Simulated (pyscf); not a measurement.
# Addition across a multiple bond or ene-type step: F–W(F)(F)(F)=Se (SMILES [F][W]([F])([F])([F])=[Se]) + H₂ (SMILES [H][H]) → F–WH(F)(F)(F)–SeH (SMILES [F][WH]([F])([F])([F])[SeH])

Gas phase, singlet surface, charge 0. Bonds broken: H7–H8. Bonds formed: Se1–H7, W2–H8. Single points on ωB97X-D3(BJ)/def2-SVP structures (PySCF, gas phase).

Transition state (Å):

```xyz
8

Se    -2.4028     0.3789    -0.0622
W     -0.1486    -0.3103     0.0638
F      1.2154     0.7562     0.7814
F     -0.3391    -1.7605    -1.0846
F      0.4084     0.6174    -1.4491
F      0.4264    -1.7159     1.1616
H     -1.6083     0.3526     1.3854
H     -0.5865     0.0899     1.7571
```

One imaginary mode, 1204i cm⁻¹; descent along it reached the two sides named, in the forms told below.

```csv
bond,change,reactant side (Å),saddle,product side
H7–H8,breaks,0.760,1.119,2.117
Se1–H7,forms,3.6,1.652,1.467
W2–H8,forms,3.6,1.794,1.666
```

Electronic energies relative to the separated reactants (kJ/mol):

| level | barrier | reaction energy | reverse barrier |
|---|---|---|---|
| ωB97X-D3(BJ)/def2-TZVP | 190.1 | +66.4 | 123.7 |
| PBE/def2-TZVP | 166.5 | +79.0 | 87.5 |
| r²SCAN/def2-TZVP | 174.2 | +81.9 | 92.3 |
| B3LYP-D3(BJ)/def2-TZVP | 190.8 | +81.9 | 108.9 |
| PBE0-D3(BJ)/def2-TZVP | 172.1 | +68.5 | 103.6 |
| M06-2X/def2-TZVP | 203.8 | +84.5 | 119.3 |
| ωB97M-D3(BJ)/def2-TZVP | 191.0 | +68.7 | 122.4 |
| HF/def2-TZVP | 253.7 | +82.1 | 171.6 |

With ωB97M-D3(BJ)/def2-TZVP energies and thermal terms (ideal gas, 1 atm, RRHO with modes under 100 cm⁻¹ raised to 100, one conformer, R ln 2 for chiral ones without a mode under 150 cm⁻¹), in kJ/mol:

```csv
T (K),ΔH‡,ΔG‡,ΔH,ΔG
298,209.6,242.9,+79.6,+110.5
600,205.1,278.8,+77.7,+142.9
900,203.0,316.1,+78.6,+175.4
1200,202.3,353.9,+81.1,+207.3
```

On the product side the descent ends in a point that may be a rotor saddle (no frequency run), 8.5 kJ/mol over the lowest minimum found and 115.2 kJ/mol under the saddle at ωB97X-D3(BJ)/def2-TZVP. This is the saddle that the search found; another between the same sides may lie lower. Elements up to Kr have no core potential and no relativistic terms here. Elements past Kr carry the def2 core potentials, without spin-orbit coupling.
